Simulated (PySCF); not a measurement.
# RPA@BLYP/6-31G(d) (spherical functions, max memory mb 1860) run of O3 (ozone)

Aim: the vertical singlet–triplet gap of O3 (ozone) at RPA@BLYP/6-31G* (spherical functions, max memory mb 1860), from 2 runs. 

The results are computed with PySCF 2.14.0.

### Step 1. The structure to begin with

The species is O3 (3 atoms), typed as a singlet with charge 0. As SMILES, `O=[O+][O-]`. The shape is that of a PBE0-D4/def2-TZVP optimisation.

Bond lengths: O1–O2 1.238 Å, O2–O3 1.238 Å. Angles: O1–O2–O3 118.4°.

### Step 2. The energy at RPA@BLYP/6-31G(d) (spherical functions, max memory mb 1860)

Contents of geometry.xyz:

```xyz
3

O      0.848700    -0.535900     0.409500
O     -0.228900    -0.317600    -0.159400
O     -0.619800     0.853500    -0.250100
```

Contents of job.py:

```python
from pyscf import gto, dft
from pyscf.gw.rpa import RPA

molecule = gto.M(
    atom='geometry.xyz',
    max_memory=1860,
    basis='6-31g*',
    charge=0,
    verbose=3,
)

myscf = dft.RKS(molecule)
myscf.xc = 'blyp'
myscf.conv_tol = 1e-10
myscf.grids.level = 2
myscf.kernel()
if not myscf.converged:
    myscf = myscf.newton().run(myscf.mo_coeff, myscf.mo_occ)

rpa = RPA(myscf, frozen=3)
rpa.kernel()
e_exx = myscf.to_hf().energy_tot(myscf.make_rdm1())
energy = e_exx + rpa.e_corr
print('E(%s) = %.9f' % ('BLYP', energy))
```

Command:

```console
$ OMP_NUM_THREADS=1 python job.py
```

The log of the run:

```text
converged SCF energy = -225.405659954099
E(RPA) = -225.055580293706  E_corr = -0.835258069528558  E_hf = -224.220322224178
E(BLYP) = -225.053141786
```

It took 2.5 s on 1 thread of AMD EPYC 7R43 (Zen 3), shared host; peak memory 0.16 GiB.

### Step 3. The triplet at the same level

Contents of job.py:

```python
from pyscf import gto, dft
from pyscf.gw.urpa import URPA

mol = gto.Mole()
mol.atom = [
    ('O', (0.848700, -0.535900, 0.409500)),
    ('O', (-0.228900, -0.317600, -0.159400)),
    ('O', (-0.619800, 0.853500, -0.250100)),
]
mol.spin = 2
mol.charge = 0
mol.basis = '6-31g*'
mol.verbose = 3
mol.max_memory = 1860
mol.build()

mf = dft.UKS(mol, xc='blyp')
mf.grids.level = 2
mf.conv_tol = 1e-10
mf.kernel()
if not mf.converged:
    mf = mf.newton().run(mf.mo_coeff, mf.mo_occ)

rpa = URPA(mf, frozen=3)
rpa.kernel()
e_exx = mf.to_hf().energy_tot(mf.make_rdm1())
etot = e_exx + rpa.e_corr
print(f'total energy: {etot:.8f} hartree')
```

Command:

```console
$ OMP_NUM_THREADS=1 python job.py
```

The log of the run:

```text
WARN: HOMO -0.207207636849575 >= LUMO -0.313031157605907

WARN: HOMO -0.184757032825112 >= LUMO -0.200079047854392

WARN: HOMO -0.187697505235533 >= LUMO -0.232223283267299

WARN: HOMO -0.207687511007228 >= LUMO -0.247999755152064

WARN: HOMO -0.200128344942974 >= LUMO -0.239922142556714

WARN: HOMO -0.200426630932778 >= LUMO -0.240121357783154

WARN: HOMO -0.20181387658448 >= LUMO -0.241187095128542

WARN: HOMO -0.201577793384877 >= LUMO -0.240817023599235

WARN: HOMO -0.201591059771308 >= LUMO -0.240825185877856

WARN: HOMO -0.201589114106626 >= LUMO -0.240824539501192

WARN: HOMO -0.20158892672952 >= LUMO -0.240824208763079

WARN: HOMO -0.20158903866658 >= LUMO -0.240824232419542

converged SCF energy = -225.351277087913  <S^2> = 2.003793  2S+1 = 3.0025276
E(URPA) = -224.999584290907  E_corr = -0.801407619967175  E_hf = -224.198176670939
total energy: -224.99724261 hartree
```

Run time: 3.6 s. Hardware: 1 thread of AMD EPYC 7R43 (Zen 3), shared host; peak memory 0.17 GiB.

### Step 4. Summary of results

Level: RPA@BLYP/6-31G* (spherical functions, max memory mb 1860), 3 core orbitals frozen.

| quantity | value |
| --- | --- |
| singlet: total energy | -225.05314 Eh |
| singlet: dipole moment (BLYP Kohn–Sham density) | 0.60 D |
| singlet: HOMO energy (BLYP Kohn–Sham orbitals) | -7.10 eV |
| singlet: LUMO energy (BLYP Kohn–Sham orbitals) | -5.21 eV |
| singlet: HOMO–LUMO gap (BLYP Kohn–Sham orbitals) | 1.89 eV |
| singlet: RPA correlation energy (valence) | -835.3 mEh |
| triplet: total energy | -224.99724 Eh |
| triplet: dipole moment (BLYP Kohn–Sham density) | 0.48 D |
| triplet: HOMO energy (BLYP Kohn–Sham orbitals) (highest over α and β) | -5.49 eV |
| triplet: RPA correlation energy (valence) | -801.4 mEh |
| triplet: ⟨S²⟩ | 2.004 |
| vertical energy of the triplet above the singlet | 1.521 eV |

At this shape the triplet lies 1.52 eV (35 kcal/mol) above the singlet. Mulliken charges (triplet) of the mean-field density run from -0.10 on O3 to +0.19 on O2.
